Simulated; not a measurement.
Nudged elastic band run: BH$_{6}$NO

input.yaml

```yaml
crystal:
  periodic: [false, false, false]
  atoms:
    - { symbol: B, position_ang: [0.069608, 0.125851, 0.369705] }
    - { symbol: O, position_ang: [-0.483326, -0.553463, 1.514459] }
    - { symbol: H, position_ang: [-1.429564, -0.725407, 1.370515] }
    - { symbol: H, position_ang: [1.273344, -0.11287, 0.215121] }
    - { symbol: H, position_ang: [-0.600701, 0.149953, -0.672536] }
    - { symbol: "N", position_ang: [0.134587, 1.783587, 0.795733] }
    - { symbol: H, position_ang: [0.622437, 2.348417, 0.083889] }
    - { symbol: H, position_ang: [-0.798031, 2.200129, 0.942603] }
    - { symbol: H, position_ang: [0.651345, 1.887205, 1.682512] }
basis:
  gaussian: { orbitals: cc-pVDZ }
hamiltonian:
  xc: pbe
neb:
  order_check: false
  images: 7
  f_tol: 0.03
  max_iterations: 60
  final_atoms:
    - { symbol: B, position_ang: [0.23632794, 0.6018287, -0.17757794] }
    - { symbol: O, position_ang: [-0.34116203, -0.41675342, 2.29036208] }
    - { symbol: H, position_ang: [-1.16587104, -0.65241408, 1.82115534] }
    - { symbol: H, position_ang: [1.31531481, 0.05608414, -0.23636709] }
    - { symbol: H, position_ang: [-0.78597911, 0.08196371, -0.58545517] }
    - { symbol: "N", position_ang: [0.16507671, 1.93207901, 0.27429904] }
    - { symbol: H, position_ang: [0.98543839, 2.46843606, 0.5614957] }
    - { symbol: H, position_ang: [-0.69004245, 2.489686, 0.25510485] }
    - { symbol: H, position_ang: [-0.27940422, 0.54249188, 2.09898418] }
  initial_path:
    images:
      - { positions_ang: [[0.069608, 0.125851, 0.369705], [-0.483326, -0.553463, 1.514459], [-1.429564, -0.725407, 1.370515], [1.273344, -0.11287, 0.215121], [-0.600701, 0.149953, -0.672536], [0.134587, 1.783587, 0.795733], [0.622437, 2.348417, 0.083889], [-0.798031, 2.200129, 0.942603], [0.651345, 1.887205, 1.682512]] }
      - { positions_ang: [[0.09587831, 0.0977165, 0.28298236], [-0.40969716, -0.41825727, 1.57201231], [-1.3562649, -0.62730588, 1.49897949], [1.28126342, -0.06943721, 0.07483432], [-0.62799267, 0.10829292, -0.69754102], [0.11727915, 1.7777148, 0.75237051], [0.52764121, 2.25683415, 0.47377387], [-0.6422998, 2.28483459, 0.6931324], [0.45389144, 1.69300941, 1.65145675]] }
      - { positions_ang: [[0.12214862, 0.069582, 0.19625972], [-0.33606831, -0.28305154, 1.62956562], [-1.28296581, -0.52920476, 1.62744397], [1.28918283, -0.02600442, -0.06545236], [-0.65528434, 0.06663284, -0.72254604], [0.0999713, 1.7718426, 0.70900803], [0.43284542, 2.1652513, 0.86365875], [-0.4865686, 2.36954017, 0.4436618], [0.25643789, 1.49881382, 1.62040151]] }
      - { positions_ang: [[0.14841894, 0.0414475, 0.10953708], [-0.26243947, -0.14784582, 1.68711893], [-1.20966671, -0.43110364, 1.75590846], [1.29710225, 0.01742836, -0.20573903], [-0.68257601, 0.02497276, -0.74755106], [0.08266345, 1.7659704, 0.66564554], [0.33804963, 2.07366845, 1.25354362], [-0.3308374, 2.45424576, 0.1941912], [0.05898433, 1.30461823, 1.58934626]] }
      - { positions_ang: [[0.17468925, 0.013313, 0.02281444], [-0.18881063, -0.01264009, 1.74467224], [-1.13636761, -0.33300252, 1.88437295], [1.30502166, 0.06086115, -0.34602571], [-0.70986768, -0.01668733, -0.77255608], [0.0653556, 1.7600982, 0.62228305], [0.24325384, 1.9820856, 1.6434285], [-0.1751062, 2.53895135, -0.0552794], [-0.13846923, 1.11042264, 1.55829102]] }
      - { positions_ang: [[0.19009892, 0.16044192, -0.02728365], [-0.22689848, -0.11366842, 1.8810947], [-1.14374347, -0.41285541, 1.86856855], [1.30759495, 0.0596669, -0.31861106], [-0.72889554, 0.00797543, -0.72578085], [0.09028588, 1.8030934, 0.53528705], [0.42879998, 2.10367322, 1.3729453], [-0.30384026, 2.52663501, 0.02231666], [-0.17370298, 0.96843995, 1.69346431]] }
      - { positions_ang: [[0.20550859, 0.30757085, -0.07738175], [-0.26498633, -0.21469676, 2.01751716], [-1.15111933, -0.4927083, 1.85276415], [1.31016823, 0.05847265, -0.2911964], [-0.7479234, 0.03263819, -0.67900562], [0.11521615, 1.8460886, 0.44829105], [0.61434612, 2.22526083, 1.1024621], [-0.43257432, 2.51431867, 0.09991273], [-0.20893672, 0.82645726, 1.8286376]] }
      - { positions_ang: [[0.22091827, 0.45469977, -0.12747984], [-0.30307418, -0.31572509, 2.15393962], [-1.15849518, -0.57256119, 1.83695975], [1.31274152, 0.0572784, -0.26378175], [-0.76695125, 0.05730095, -0.63223039], [0.14014643, 1.88908381, 0.36129504], [0.79989226, 2.34684844, 0.8319789], [-0.56130839, 2.50200233, 0.17750879], [-0.24417047, 0.68447457, 1.96381089]] }
      - { positions_ang: [[0.23632794, 0.6018287, -0.17757794], [-0.34116203, -0.41675342, 2.29036208], [-1.16587104, -0.65241408, 1.82115534], [1.31531481, 0.05608414, -0.23636709], [-0.78597911, 0.08196371, -0.58545517], [0.16507671, 1.93207901, 0.27429904], [0.98543839, 2.46843606, 0.5614957], [-0.69004245, 2.489686, 0.25510485], [-0.27940422, 0.54249188, 2.09898418]] }
```

Run as:

```bash
$ dft run input.yaml --threads 1 --pin off --max-ram 2048MiB --backend cpu --events-out ev --progress --plain --runs-dir out
```

Output, in part (warnings, iteration lines, the closing report on the highest movable image, with atoms numbered from 0):

```
NEB end point (image 0): max|allowed force component| = 1.574e-2 eV/Å (the criterion of neb.relax_end_points is 1.000e-2)
NEB end point (image 8): max|allowed force component| = 1.868e-2 eV/Å (the criterion of neb.relax_end_points is 1.000e-2)
NEB iter   1: max|band force component| = 9.836e1 eV/Å  barrier→ = 21.2927 eV  barrier← = 20.7585 eV  Δτ_max = 0.2000 Å  (229 SCF iters)
NEB iter   2: max|band force component| = 2.574e1 eV/Å  barrier→ = 5.2149 eV  barrier← = 4.6807 eV  Δτ_max = 0.1984 Å  (227 SCF iters)
NEB iter   3: max|band force component| = 1.655e1 eV/Å  barrier→ = 2.5297 eV  barrier← = 1.9955 eV  Δτ_max = 0.1995 Å  (232 SCF iters)
NEB iter   4: max|band force component| = 7.320e0 eV/Å  barrier→ = 1.3759 eV  barrier← = 0.8417 eV  Δτ_max = 0.1985 Å  (211 SCF iters)
NEB iter   5: max|band force component| = 4.330e0 eV/Å  barrier→ = 1.0449 eV  barrier← = 0.5107 eV  Δτ_max = 0.1964 Å  (208 SCF iters)
NEB iter   6: max|band force component| = 2.023e0 eV/Å  barrier→ = 0.8944 eV  barrier← = 0.3602 eV  Δτ_max = 0.1941 Å  (198 SCF iters)
NEB iter   7: max|band force component| = 1.125e0 eV/Å  barrier→ = 0.7292 eV  barrier← = 0.1950 eV  Δτ_max = 0.1371 Å  (206 SCF iters)
NEB iter   8: max|band force component| = 6.827e-1 eV/Å  barrier→ = 0.7014 eV  barrier← = 0.1672 eV  CI = image 5  Δτ_max = 0.1115 Å  (196 SCF iters)
NEB iter   9: max|band force component| = 2.337e-1 eV/Å  barrier→ = 0.7610 eV  barrier← = 0.2268 eV  CI = image 5  Δτ_max = 0.0318 Å  (197 SCF iters)
NEB iter  10: max|band force component| = 1.196e-1 eV/Å  barrier→ = 0.7565 eV  barrier← = 0.2223 eV  CI = image 5  Δτ_max = 0.0185 Å  (201 SCF iters)
NEB iter  11: max|band force component| = 7.143e-2 eV/Å  barrier→ = 0.7555 eV  barrier← = 0.2213 eV  CI = image 5  Δτ_max = 0.0090 Å  (197 SCF iters)
NEB iter  12: max|band force component| = 3.371e-2 eV/Å  barrier→ = 0.7554 eV  barrier← = 0.2212 eV  CI = image 5  Δτ_max = 0.0020 Å  (186 SCF iters)
NEB iter  13: max|band force component| = 1.016e-2 eV/Å  barrier→ = 0.7553 eV  barrier← = 0.2211 eV  CI = image 5  Δτ_max = 0.0000 Å  (335 SCF iters)
Total energy: -4306.25375477 eV, -158.2519066041 hartree
Atom 0 at     0.183590     0.338890     0.190789 Å, force    -0.000832    -0.002904    -0.000949 eV/Å
Atom 1 at    -0.290104    -0.221429     1.671214 Å, force    -0.002630     0.002295     0.000151 eV/Å
Atom 2 at    -1.206586    -0.555998     1.599962 Å, force     0.000205    -0.002679    -0.000655 eV/Å
Atom 3 at     1.326018    -0.039415    -0.002233 Å, force     0.001953     0.000656    -0.000313 eV/Å
Atom 4 at    -0.669516     0.055941    -0.640650 Å, force    -0.000911     0.001053    -0.001188 eV/Å
Atom 5 at     0.076077     1.816310     0.706778 Å, force     0.004511    -0.002433    -0.002056 eV/Å
Atom 6 at     0.955781     2.333582     0.813384 Å, force    -0.001518     0.001968    -0.000846 eV/Å
Atom 7 at    -0.608896     2.422569     0.242643 Å, force    -0.000672     0.000881     0.000400 eV/Å
Atom 8 at    -0.326665     0.952953     1.720115 Å, force    -0.000106     0.001161     0.005457 eV/Å
Dipole moment:    -0.344101     0.430556     0.207144 e Å
```

The forces met the threshold. A vibrational analysis at the climbing image gives one clearly imaginary mode, 908i cm⁻¹: a first-order saddle point. The orbitals stay closed-shell, which can raise the energy where a bond breaks towards radicals; this wasn't checked here.

Final band (atoms are numbered from 1 in the order of the input):

```tsv
image	path coordinate (Å)	energy (kcal/mol)	B1–O2 (Å)	N6–H9 (Å)	O2–H9 (Å)
0	0.00	0.0	1.44	1.03	2.70
1	0.47	0.2	1.44	1.03	2.53
2	0.94	0.7	1.45	1.03	2.40
3	1.40	1.2	1.45	1.03	2.25
4	1.87	6.6	1.51	1.07	1.70
5	2.34	17.4	1.65	1.39	1.18
6	2.74	14.7	1.87	1.82	1.01
7	3.14	13.1	2.29	2.14	0.98
8	3.54	12.3	2.73	2.34	0.98
```

Run time: 65 s on 1 thread of AMD EPYC 9R45 96-Core Processor (Zen 5), on a shared host, peak memory 0.16 GiB.
